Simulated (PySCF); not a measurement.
Geometries of 4 isomers of C3H8N (doublet state), from PBE0-D3(BJ)/def2-SVP geometry optimisation, gas phase in PySCF. One conformer each, no zero-point energy, no frequencies.

Question: Which isomer lies lowest at this level?
A.
```xyz
12
angstrom
C      1.393    0.624    0.748
C      0.571    0.505   -0.481
C     -0.435   -0.642   -0.441
N     -1.339   -0.502    0.683
H      0.982    0.276    1.699
H      2.323    1.197    0.747
H      0.009    1.450   -0.659
H      1.212    0.396   -1.374
H      0.117   -1.590   -0.318
H     -0.939   -0.702   -1.430
H     -1.943   -1.315    0.767
H     -1.949    0.303    0.550
```
B.
```xyz
12
angstrom
C     -1.774   -0.196   -0.232
C     -0.430   -0.313    0.384
C      0.743    0.423   -0.155
N      1.986   -0.086    0.390
H     -2.446   -1.006    0.090
H     -1.724   -0.211   -1.334
H     -2.278    0.755    0.041
H     -0.332   -0.697    1.405
H      0.684    0.424   -1.269
H      0.666    1.497    0.129
H      2.131   -1.045    0.080
H      2.777    0.454    0.050
```
C.
```xyz
12
angstrom
C     -1.514   -0.120    0.162
C     -0.084   -0.497   -0.188
C      0.923    0.606    0.115
N      2.299    0.356   -0.175
H     -1.844    0.767   -0.402
H     -1.614    0.117    1.234
H     -2.216   -0.936   -0.064
H     -0.015   -0.753   -1.260
H      0.210   -1.406    0.366
H      0.636    1.539   -0.417
H      0.854    0.903    1.184
H      2.366   -0.578   -0.606
```
D.
```xyz
12
angstrom
C      1.383   -0.361    0.523
C      0.452    0.688   -0.096
C     -0.811    0.133   -0.664
N     -1.749   -0.383    0.229
H      2.282    0.101    0.961
H      1.710   -1.090   -0.235
H      0.862   -0.921    1.314
H      0.987    1.237   -0.888
H      0.204    1.444    0.676
H     -0.770   -0.382   -1.630
H     -1.923    0.204    1.040
H     -2.625   -0.672   -0.194
```

Answer: D. That is `CC[CH]N` [radical], 8.1 kcal/mol below the next.

| SMILES | atoms numbered as above | E (Eh) | relative (kcal/mol) | relative (kJ/mol) | dipole (D) | ⟨S²⟩ |
| --- | --- | --- | --- | --- | --- | --- |
| CC[CH]N | [CH3:1][CH2:2][CH:3][NH2:4] | -173.50242 | 0.0 | 0.0 | 1.14 | 0.754 |
| C[CH]CN | [CH3:1][CH:2][CH2:3][NH2:4] | -173.48957 | 8.1 | 33.7 | 1.26 | 0.755 |
| CCC[NH] | [CH3:1][CH2:2][CH2:3][NH:4] | -173.48604 | 10.3 | 43.0 | 1.97 | 0.754 |
| [CH2]CCN | [CH2:1][CH2:2][CH2:3][NH2:4] | -173.48421 | 11.4 | 47.8 | 1.59 | 0.755 |

Cost: 4 timed runs behind this (PBE0-D3(BJ)/def2-SVP geometry optimisation; inputs of 12 atoms) needed 16 to 72 s of wall time each, on one thread (processor not recorded).
